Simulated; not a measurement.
Input:

```yaml
crystal:
  periodic: [false, false, false]
  atoms:
    - { symbol: B, position_ang: [0.001896, -0.344449, -0.555065] }
    - { symbol: H, position_ang: [-0.005449, -0.01601, 1.805372] }
    - { symbol: H, position_ang: [1.094903, 0.165548, -0.662435] }
    - { symbol: H, position_ang: [-1.091968, 0.163713, -0.663811] }
    - { symbol: Si, position_ang: [-0.000988, 0.003302, 3.284023] }
    - { symbol: H, position_ang: [-0.767671, -1.185136, 3.783501] }
    - { symbol: H, position_ang: [1.419146, -0.05787, 3.7635] }
    - { symbol: H, position_ang: [-0.649869, 1.270901, 3.757114] }
magnetization:
  spin_polarized: true
  initial_magnetization: 1
basis:
  gaussian: { orbitals: def2-SVP }
hamiltonian:
  xc: pbe
relax:
  f_tol: 0.03
  max_steps: 50
```

Launched with:

```bash
$ dft run input.yaml --threads 1 --pin off --max-ram 2048MiB --backend cpu --events-out ev --progress --plain --runs-dir out
```

Hardware: 1 thread of Arm Neoverse V1 (shared host).

**Question.** Roughly how long does this run take, and how much memory?

**Answer.** 42 s, with a peak of 0.12 GiB, for 20 ionic steps.
